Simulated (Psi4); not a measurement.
**C3H7F (2-fluoropropane) at OMP2/cc-pVDZ (density fitting for correlation)**

What is the energy change on altering one bond length of C3H7F (2-fluoropropane) at OMP2/cc-pVDZ (density fitting for correlation)? 

The results are computed with Psi4 1.11.

3 further runs of the same task are left out: 1 that didn't finish, 2 set aside as unsound or not needed.

## Step 1: The molecule

C3H7F has 11 atoms, charge 0, and is taken as a singlet. As SMILES, `CC(C)F`. Geometry: relaxed at PBE0-D4/def2-TZVP.

Bond lengths: C1–C2 1.508 Å, C2–C3 1.508 Å, C2–F4 1.396 Å, C1–H5 1.091 Å, C1–H6 1.092 Å, C1–H7 1.092 Å, C2–H8 1.096 Å, C3–H9 1.092 Å, C3–H10 1.091 Å, C3–H11 1.092 Å. Some angles: C1–C2–C3 113.9°, C1–C2–F4 108.3°, C3–C2–F4 108.3°, C1–C2–H8 110.1°, C3–C2–H8 110.1°, F4–C2–H8 105.9°, C2–C1–H5 110.6°, C2–C1–H6 110.3°, C2–C1–H7 110.4°, C2–C3–H9 110.4°.

## Step 2: A single-point energy at OMP2/cc-pVDZ (density fitting for correlation)

c3h7f.json

```json
{
  "schema_name": "qcschema_input",
  "schema_version": 1,
  "molecule": {
    "schema_name": "qcschema_molecule",
    "schema_version": 2,
    "symbols": ["C", "C", "C", "F", "H", "H", "H", "H", "H", "H", "H"],
    "geometry": [-0.44314078, 1.97495277, -1.32847747, -0.90631265, -0.57939003, -0.15363473, 1.18372444, -1.44790816, 1.5773544, -1.16048081, -2.34779574, -2.09457244, -1.96890565, 2.46306903, -2.62671931, -0.34128454, 3.42815216, 0.13417055, 1.33735918, 1.9726851, -2.37349601, -2.71478055, -0.58052387, 0.85736874, 2.98293269, -1.49042699, 0.565784, 0.78858271, -3.33857914, 2.2990408, 1.36589404, -0.16176056, 3.18192085],
    "molecular_charge": 0,
    "molecular_multiplicity": 1,
    "fix_symmetry": "c1",
    "fix_com": true,
    "fix_orientation": true
  },
  "driver": "energy",
  "model": {
    "method": "omp2",
    "basis": "cc-pVDZ"
  },
  "keywords": {
    "puream": true,
    "e_convergence": 1e-09,
    "d_convergence": 1e-08,
    "scf_type": "pk",
    "num_frozen_docc": 4
  }
}
```

Started as:

```
$ psi4 --qcschema c3h7f.json -n 1 --memory 1600MB
```

stdout:

```text
Psi4 1.11 release

   => Loading Basis Set <=

    Name: CC-PVDZ
    Role: ORBITAL
    Keyword: BASIS

         ---------------------------------------------------------
                                   SCF
                              RHF Reference
                        1 Threads,   1525 MiB Core
         ---------------------------------------------------------

  ==> Geometry <==

    Molecular point group: c1
    Full point group: C1

    Geometry (in Bohr), charge = 0, multiplicity = 1:

       Center              X                  Y                   Z               Mass
    ------------   -----------------  -----------------  -----------------  -----------------
         C           -0.443140780000     1.974952770000    -1.328477470000    12.000000000000
         C           -0.906312650000    -0.579390030000    -0.153634730000    12.000000000000
         C            1.183724440000    -1.447908160000     1.577354400000    12.000000000000
         F           -1.160480810000    -2.347795740000    -2.094572440000    18.998403162730
         H           -1.968905650000     2.463069030000    -2.626719310000     1.007825032230
         H           -0.341284540000     3.428152160000     0.134170550000     1.007825032230
         H            1.337359180000     1.972685100000    -2.373496010000     1.007825032230
         H           -2.714780550000    -0.580523870000     0.857368740000     1.007825032230
         H            2.982932690000    -1.490426990000     0.565784000000     1.007825032230
         H            0.788582710000    -3.338579140000     2.299040800000     1.007825032230
         H            1.365894040000    -0.161760560000     3.181920850000     1.007825032230

  Running in c1 symmetry.

  Rotational constants: A =      0.27263  B =      0.22680  C =      0.13899 [cm^-1]
  Rotational constants: A =   8173.19165  B =   6799.43108  C =   4166.70985 [MHz]
  Nuclear repulsion =  133.058599243021121

  Charge       = 0
  Multiplicity = 1
  Electrons    = 34
  Nalpha       = 17
  Nbeta        = 17

  ==> Algorithm <==

  SCF Algorithm Type is PK.
  DIIS enabled.
  MOM disabled.
  Fractional occupation disabled.
  Guess Type is SAD.
  Energy threshold   = 1.00e-09
  Density threshold  = 1.00e-08
  Integral threshold = 1.00e-12

  ==> Primary Basis <==

  Basis Set: CC-PVDZ
    Blend: CC-PVDZ
    Number of shells: 45
    Number of basis functions: 91
    Number of Cartesian functions: 95
    Spherical Harmonics?: true
    Max angular momentum: 2

  ==> Integral Setup <==

  Using in-core PK algorithm.
   Calculation information:
      Number of atoms:                  11
      Number of AO shells:              45
      Number of primitives:            123
      Number of atomic orbitals:        95
      Number of basis functions:        91

      Integral cutoff                 1.00e-12
      Number of threads:                 1

  Performing in-core PK
  Using 17526782 doubles for integral storage.
  We computed 534244 shell quartets total.
  Whereas there are 536130 unique shell quartets.

  ==> DiskJK: Disk-Based J/K Matrices <==

    J tasked:                  Yes
    K tasked:                  Yes
    wK tasked:                  No
    Memory [MiB]:             1144
    Schwarz Cutoff:          1E-12

  Minimum eigenvalue in the overlap matrix is 4.7184320753E-03.
  Reciprocal condition number of the overlap matrix is 8.1768409994E-04.
    Using symmetric orthogonalization.

  ==> Pre-Iterations <==

  SCF Guess: Superposition of Atomic Densities via on-the-fly atomic UHF (no occupation information).

   -------------------------
    Irrep   Nso     Nmo
   -------------------------
     A         91      91
   -------------------------
    Total      91      91
   -------------------------

  ==> Iterations <==

                        Total Energy        Delta E     RMS |[F,P]|

   @RHF iter SAD:  -216.45704384821946   -2.16457e+02   0.00000e+00
   @RHF iter   1:  -217.02675428709981   -5.69710e-01   4.55162e-03 ADIIS/DIIS
   @RHF iter   2:  -217.12025014965388   -9.34959e-02   1.80893e-03 ADIIS/DIIS
   @RHF iter   3:  -217.13267820157373   -1.24281e-02   3.96860e-04 ADIIS/DIIS
   @RHF iter   4:  -217.13384228951429   -1.16409e-03   1.13395e-04 ADIIS/DIIS
   @RHF iter   5:  -217.13389427476767   -5.19853e-05   2.82803e-05 DIIS
   @RHF iter   6:  -217.13389838693320   -4.11217e-06   4.78069e-06 DIIS
   @RHF iter   7:  -217.13389858528421   -1.98351e-07   1.19297e-06 DIIS
   @RHF iter   8:  -217.13389859610297   -1.08188e-08   3.82561e-07 DIIS
   @RHF iter   9:  -217.13389859746979   -1.36683e-09   7.71279e-08 DIIS
   @RHF iter  10:  -217.13389859753443   -6.46310e-11   1.73208e-08 DIIS
   @RHF iter  11:  -217.13389859753687   -2.44427e-12   4.32279e-09 DIIS
  Energy and wave function converged.

  ==> Post-Iterations <==

    Orbital Energies [Eh]
    ---------------------

    Doubly Occupied:

       1A    -26.261013     2A    -11.308598     3A    -11.228306
       4A    -11.228286     5A     -1.573454     6A     -1.066917
       7A     -0.951748     8A     -0.819063     9A     -0.698718
      10A     -0.661639    11A     -0.648674    12A     -0.584328
      13A     -0.552310    14A     -0.548810    15A     -0.535783
      16A     -0.484846    17A     -0.478866

    Virtual:

      18A      0.179493    19A      0.220570    20A      0.230517
      21A      0.237796    22A      0.262967    23A      0.283435
      24A      0.297231    25A      0.335699    26A      0.375767
      27A      0.423702    28A      0.560667    29A      0.592068
      30A      0.659133    31A      0.663817    32A      0.719588
      33A      0.780855    34A      0.781187    35A      0.830775
      36A      0.857842    37A      0.866103    38A      0.879185
      39A      0.884913    40A      0.892908    41A      0.903792
      42A      0.930603    43A      0.954029    44A      1.127577
      45A      1.136975    46A      1.154949    47A      1.333141
      48A      1.374313    49A      1.485895    50A      1.513476
      51A      1.540247    52A      1.601670    53A      1.651346
      54A      1.669594    55A      1.676542    56A      1.684444
      57A      1.730364    58A      1.861167    59A      1.863755
      60A      1.866121    61A      1.912107    62A      1.933465
      63A      1.945785    64A      1.983791    65A      1.993800
      66A      2.010434    67A      2.024956    68A      2.082934
      69A      2.134580    70A      2.204236    71A      2.278724
      72A      2.288595    73A      2.303371    74A      2.359902
      75A      2.523033    76A      2.526127    77A      2.577696
      78A      2.649772    79A      2.735944    80A      2.766732
      81A      2.771308    82A      2.818073    83A      2.874882
      84A      2.904192    85A      2.913714    86A      2.984453
      87A      4.047217    88A      4.052454    89A      4.282033
      90A      4.287779    91A      4.516455

    Final Occupation by Irrep:
              A
    DOCC [    17 ]
    NA   [    17 ]
    NB   [    17 ]

  @RHF Final Energy:  -217.13389859753687

   => Energetics <=

    Nuclear Repulsion Energy =            133.0585992430211206
    One-Electron Energy =                -561.1222785073535988
    Two-Electron Energy =                 210.9297806667955797
    Total Energy =                       -217.1338985975368701

Computation Completed

Properties will be evaluated at   0.000000,   0.000000,   0.000000 [a0]

Properties computed using the SCF density matrix

 Multipole Moments:

 ------------------------------------------------------------------------------------
     Multipole            Electronic (a.u.)      Nuclear  (a.u.)        Total (a.u.)
 ------------------------------------------------------------------------------------

 L = 1.  Multiply by 2.5417464519 to convert [e a0] to [Debye]
 Dipole X            :         10.1101283           -9.9889033            0.1212250
 Dipole Y            :         19.7104374          -19.1516185            0.5588190
 Dipole Z            :         16.8320931          -16.2416291            0.5904640
 Magnitude           :                                                    0.8219622

 ------------------------------------------------------------------------------------

	total time  =          3 seconds =       0.05 minutes
  Constructing Basis Sets for DFOCC...

   => Loading Basis Set <=

    Name: (CC-PVDZ AUX)
    Role: JKFIT
    Keyword: DF_BASIS_SCF

   => Loading Basis Set <=

    Name: (CC-PVDZ AUX)
    Role: RIFIT
    Keyword: DF_BASIS_CC

  Module DFOCC Options:
  ----------------------------------------------------------------------------
  ACTIVE                        => (empty)
  BASIS_RELATIVISTIC            => (empty)
  BENCH                         => (empty)
  CC_DIIS_MAX_VECS              => (empty)
  CC_DIIS_MIN_VECS              => (empty)
  CC_LAMBDA                     => (empty)
  CC_MAXITER                    => (empty)
  CC_TYPE                       => (empty)
  CHOLESKY                      => FALSE           !
  CHOLESKY_TOLERANCE            => (empty)
  CI_TYPE                       => (empty)
  COMPUT_S2                     => (empty)
  CUBEPROP_BASIS_FUNCTIONS      => (empty)
  CUBEPROP_FILEPATH             => (empty)
  CUBEPROP_ISOCONTOUR_THRESHOLD => (empty)
  CUBEPROP_ORBITALS             => (empty)
  CUBEPROP_TASKS                => (empty)
  CUBIC_BASIS_TOLERANCE         => (empty)
  CUBIC_BLOCK_MAX_POINTS        => (empty)
  CUBIC_GRID_OVERAGE            => (empty)
  CUBIC_GRID_SPACING            => (empty)
  CUTOFF                        => (empty)
  DDX                           => (empty)
  DEBUG                         => (empty)
  DERTYPE                       => (empty)
  DF_BASIS_CC                   => (empty)
  DIE_IF_NOT_CONVERGED          => (empty)
  DKH_ORDER                     => (empty)
  DOCC                          => (empty)
  DO_DIIS                       => (empty)
  DO_LEVEL_SHIFT                => (empty)
  DO_SCS                        => FALSE           !
  DO_SOS                        => FALSE           !
  E3_SCALE                      => (empty)
  EKT_IP                        => (empty)
  EXTERNAL_POTENTIAL_SYMMETRY   => (empty)
  E_CONVERGENCE                 => 1e-09           !
  FREEZE_CORE                   => (empty)
  FREEZE_CORE_POLICY            => (empty)
  FROZEN_DOCC                   => (empty)
  FROZEN_UOCC                   => (empty)
  HESS_TYPE                     => (empty)
  INTEGRAL_CUTOFF               => (empty)
  INTEGRAL_PACKAGE              => (empty)
  LEVEL_SHIFT                   => (empty)
  LINEQ_SOLVER                  => (empty)
  LITERAL_CFOUR                 => (empty)
  LS_THC_BASIS_TOLERANCE        => (empty)
  LS_THC_DF                     => (empty)
  LS_THC_PRUNING_SCHEME         => (empty)
  LS_THC_RADIAL_POINTS          => (empty)
  LS_THC_SPHERICAL_POINTS       => (empty)
  LS_THC_S_EPSILON              => (empty)
  LS_THC_WEIGHTS_TOLERANCE      => (empty)
  MAT_NUM_COLUMN_PRINT          => (empty)
  MAX_MOGRAD_CONVERGENCE        => (empty)
  MAX_RADIAL_MOMENT             => (empty)
  MBIS_D_CONVERGENCE            => (empty)
  MBIS_MAXITER                  => (empty)
  MBIS_PRUNING_SCHEME           => (empty)
  MBIS_RADIAL_POINTS            => (empty)
  MBIS_SPHERICAL_POINTS         => (empty)
  MOLDEN_WITH_VIRTUAL           => (empty)
  MOLDEN_WRITE                  => (empty)
  MO_DIIS_NUM_VECS              => (empty)
  MO_MAXITER                    => (empty)
  MO_STEP_MAX                   => (empty)
  MP2_AMP_TYPE                  => (empty)
  MP2_OS_SCALE                  => (empty)
  MP2_SOS_SCALE                 => (empty)
  MP2_SOS_SCALE2                => (empty)
  MP2_SS_SCALE                  => (empty)
  MP2_TYPE                      => (empty)
  MP_TYPE                       => (empty)
  NAT_ORBS                      => FALSE           !
  NUM_FROZEN_DOCC               => 4               !
  NUM_FROZEN_UOCC               => (empty)
  NUM_GPUS                      => (empty)
  OCC_ORBS_PRINT                => (empty)
  OEPROP                        => (empty)
  OO_SCALE                      => (empty)
  OPT_METHOD                    => (empty)
  ORBITAL_OPTIMIZER_PACKAGE     => (empty)
  ORB_OPT                       => TRUE            !
  ORB_RESP_SOLVER               => (empty)
  ORTH_TYPE                     => (empty)
  PARENT_SYMMETRY               => (empty)
  PCG_BETA_TYPE                 => (empty)
  PCG_CONVERGENCE               => (empty)
  PCG_MAXITER                   => (empty)
  PCM                           => (empty)
  PE                            => (empty)
  PPL_TYPE                      => (empty)
  PRINT                         => (empty)
  PRINT_NOONS                   => (empty)
  PROPERTIES                    => (empty)
  PROPERTIES_ORIGIN             => (empty)
  PUREAM                        => TRUE            !
  QCHF                          => (empty)
  QC_MODULE                     => (empty)
  RAS1                          => (empty)
  RAS2                          => (empty)
  RAS3                          => (empty)
  RAS4                          => (empty)
  READ_SCF_3INDEX               => (empty)
  REGULARIZATION                => (empty)
  REG_PARAM                     => (empty)
  RELATIVISTIC                  => (empty)
  REMP_A                        => (empty)
  RESTRICTED_DOCC               => (empty)
  RESTRICTED_UOCC               => (empty)
  RMS_MOGRAD_CONVERGENCE        => (empty)
  R_CONVERGENCE                 => (empty)
  SCF_TYPE                      => PK              !
  SCREENING                     => (empty)
  SCS_TYPE                      => (empty)
  SOCC                          => (empty)
  SOS_TYPE                      => (empty)
  TRIPLES_IABC_TYPE             => (empty)
  WFN                           => (empty)
  WFN_TYPE                      => DF-OMP2         !
  WRITER_FILE_LABEL             => (empty)
  ZORA_BASIS_TOLERANCE          => (empty)
  ZORA_NR_DEBUG                 => (empty)
  ZORA_PRUNING_SCHEME           => (empty)
  ZORA_RADIAL_POINTS            => (empty)
  ZORA_SPHERICAL_POINTS         => (empty)

	Warning: cc_lambda option is changed to TRUE
	For this residual convergence, default PCG convergence is:     1.00e-07
	For this energy convergence, default RMS orbital gradient is:     3.16e-07
	For this energy convergence, default MAX orbital gradient is:     2.00e-06

 ==============================================================================
 ==============================================================================
 ==============================================================================

                      DF-OMP2 (DF-OO-MP2)

 ==============================================================================
 ==============================================================================
 ==============================================================================

	MO Hessian type is changed to 'HF'
	MO spaces...

	 FC   OCC   VIR   FV
	----------------------
	  4   13    74    0
	Number of basis functions in the DF-HF basis: 441
	Number of basis functions in the DF-CC basis: 322

	Minimum required memory for amplitudes:     21.18 MB

	Computing DF-MP2 energy using SCF MOs (Canonical DF-MP2)...
	=======================================================================
	Nuclear Repulsion Energy (a.u.)    :   133.05859924302112
	DF-HF Energy (a.u.)                :  -217.13389859753687
	REF Energy (a.u.)                  :  -217.13389859753687
	DF-MP2 Correlation Energy (a.u.)   :    -0.61851614280883
	DF-MP2 Total Energy (a.u.)         :  -217.75241474034570
	=======================================================================

	Number of independent-pairs: 1310

 ==============================================================================
 ================ Performing DF-OMP2 iterations... ============================
 ==============================================================================
	            Minimizing DF-MP2-L Functional
	            ------------------------------
 Iter       E_total           DE           RMS MO Grad      MAX MO Grad      RMS T2
 ----    ---------------    ----------     -----------      -----------     ----------
	successfully fired up coupled DIIS...
   1     -217.7577618625     -5.34e-03       2.80e-04         1.94e-03        1.15e-05
   2     -217.7578197060     -5.78e-05       9.22e-05         1.31e-03        1.47e-06
   3     -217.7578299700     -1.03e-05       6.79e-05         1.07e-03        1.19e-07
   4     -217.7578393658     -9.40e-06       4.75e-05         7.28e-04        8.90e-08
   5     -217.7578481711     -8.81e-06       1.70e-05         3.05e-04        4.16e-08
   6     -217.7578488328     -6.62e-07       1.21e-05         2.40e-04        2.32e-08
   7     -217.7578493483     -5.15e-07       6.23e-06         1.49e-04        1.04e-08
   8     -217.7578494741     -1.26e-07       4.01e-06         9.91e-05        5.18e-09
   9     -217.7578495273     -5.31e-08       2.40e-06         6.02e-05        2.62e-09
  10     -217.7578495471     -1.98e-08       1.30e-06         2.85e-05        2.19e-09
  11     -217.7578495507     -3.57e-09       1.04e-06         2.66e-05        7.82e-10
  12     -217.7578495543     -3.68e-09       7.07e-07         2.24e-05        9.56e-10
  13     -217.7578495555     -1.12e-09       5.87e-07         1.97e-05        6.61e-10
  14     -217.7578495563     -8.16e-10       4.93e-07         1.65e-05        3.75e-10
  15     -217.7578495569     -6.15e-10       4.14e-07         1.34e-05        5.79e-10
  16     -217.7578495577     -7.82e-10       2.88e-07         7.80e-06        2.48e-10
  17     -217.7578495580     -3.27e-10       2.02e-07         4.42e-06        3.32e-10
  18     -217.7578495582     -1.78e-10       1.16e-07         2.81e-06        1.50e-10
  19     -217.7578495582     -4.49e-11       7.16e-08         1.92e-06        1.46e-10
  20     -217.7578495582     -1.60e-11       4.18e-08         1.19e-06        1.18e-10
  21     -217.7578495582     -4.75e-12       2.75e-08         7.68e-07        6.44e-11
  22     -217.7578495582     -1.79e-12       2.01e-08         5.23e-07        3.07e-11

 ==============================================================================
 ======================== DF-OMP2 ITERATIONS ARE CONVERGED ====================
 ==============================================================================

	Computing MP2 energy using optimized MOs...
	=======================================================================
	Nuclear Repulsion Energy (a.u.)    :   133.05859924302112
	DF-HF Energy (a.u.)                :  -217.13389859753687
	REF Energy (a.u.)                  :  -217.12792482312179
	DF-MP2 Correlation Energy (a.u.)   :    -0.62395096070858
	DF-MP2 Total Energy (a.u.)         :  -217.75784955824545
	=======================================================================

	=======================================================================
	================ DF-OMP2 FINAL RESULTS ================================
	=======================================================================
	Nuclear Repulsion Energy (a.u.)    :   133.05859924302112
	DF-HF Energy (a.u.)                :  -217.13389859753687
	REF Energy (a.u.)                  :  -217.12792482312179
	DF-OMP2 Correlation Energy (a.u.)  :    -0.62395096071012
	Edfomp2 - Eref (a.u.)              :    -0.62992473512520
	DF-OMP2 Total Energy (a.u.)        :  -217.75784955824699
	=======================================================================

	total time  =         15 seconds =       0.25 minutes

    Psi4 run time: 0:00:17.80
```

The result, in JSON:

```text
{
 "driver": "energy",
 "model": {
  "method": "omp2",
  "basis": "cc-pVDZ"
 },
 "success": true,
 "return_result": -217.757849558247,
 "properties": {
  "calcinfo_nbasis": 91,
  "calcinfo_nmo": 91,
  "calcinfo_nalpha": 17,
  "calcinfo_nbeta": 17,
  "calcinfo_natom": 11,
  "nuclear_repulsion_energy": 133.05859924302112,
  "return_energy": -217.757849558247,
  "scf_one_electron_energy": -561.1222785073536,
  "scf_two_electron_energy": 210.92978066679558,
  "scf_dipole_moment": [0.12122498385862635, 0.5588189979312936, 0.5904639715621585],
  "scf_total_energy": -217.13389859753687,
  "scf_iterations": 11,
  "mp2_singles_energy": 0.0,
  "mp2_doubles_energy": -0.6185161428088282,
  "mp2_correlation_energy": -0.6185161428088293,
  "mp2_total_energy": -217.7524147403457
 }
}
```

It took 19 s on 1 thread of AMD EPYC 7R43 (Zen 3), shared host; peak memory 0.35 GiB.

[end of part 1 of 2]
